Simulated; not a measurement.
**How the lattice constant a of β-tin Si (tetragonal, I4₁/amd; a high-pressure phase, here relaxed at zero pressure) moves with the method**

No measured value is used here.

| level (code) | value (Å) |
|---|---|
| LDA | 4.760 |
| PBE | 4.810 |
| PBEsol | 4.783 |
| PBE-D3(BJ) | 4.758 |
| PBE-D4 | 4.762 |
| rVV10 | 4.815 |
| r²SCAN | 4.776 |

The program's density-functional and Hartree–Fock values are scalar-relativistic unless marked +SOC, with PAW data made under PBE.

Both a and c were relaxed at each level. At zero pressure the stable phase of Si is the diamond structure, so these values aren't those of the compressed β-tin phase seen in experiment.

The program is a quantum-chemistry and plane-wave code.
